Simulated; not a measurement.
What a trial cell of B2Cl relaxes into

Computed with an electronic-structure code, DFT PBE, scalar-relativistic, plane waves, PAW. Cutoff 420 eV, Γ-centred k mesh, Gaussian smearing, no spin polarisation in the final step.

B2Cl was placed on the anti-cadmium chloride structure type (R-3m, No. 166), with Cl in place of Cd, B in place of Cl, at a guessed volume.

```
CELL_PARAMETERS angstrom
1.56609 0.90418 4.72998
-1.56609 0.90418 4.72998
0.00000 -1.80836 4.72998
ATOMIC_POSITIONS crystal
B 0.75000 0.75000 0.75000
B 0.25000 0.25000 0.25000
Cl 0.00000 0.00000 0.00000
```

Cell and atoms relax at zero pressure; the relaxation can't lower the symmetry of the start. After a coarse first stage the cell is made exact in the group found at 0.06 Å.

The zero of energy is the elements' standard structures at the same level (Cl₂ as a molecule); no fitted shifts are applied.

**Question.** What does it relax into?

**Answer.** It keeps R-3m (No. 166), but not the shape of the type it started on. Conventional cell: a = 3.055 Å, c = 13.047 Å. Around B lie 3 B at 1.81 Å and 1 Cl at 1.97 Å; Cl has 2 B at 1.97 Å.

```
B Cl
1.0
     1.52775    0.88205    4.34911
    -1.52775    0.88205    4.34911
     0.00000   -1.76409    4.34911
B Cl
2 1
Direct
  0.84880 0.84880 0.84880
  0.15120 0.15120 0.15120
  0.00000 0.00000 0.00000
```

**Question.** What are its volume, energy, density and gap?

**Answer.** The volume per atom is 11.72 Å³ and the density is 2.70 g/cm³. The energy over the elements is 0.44 eV/atom and the gap on the 18×18×18 mesh is 0 eV (a metal).

The final run used a 18×18×18 mesh on its 3-atom cell and 0.10 eV smearing. The k mesh leaves about 4 meV/atom of noise in metals. A later test with randomly moved atoms lowered the energy by 359 meV/atom on a coarse mesh, so it isn't stable against such moves and is likely a saddle point held by symmetry. The steps took roughly 80 core-seconds in all.

Cost: 6 runs of about 23 core-minutes in all, on Intel Xeon Processor @ 2.70GHz (shared hosts).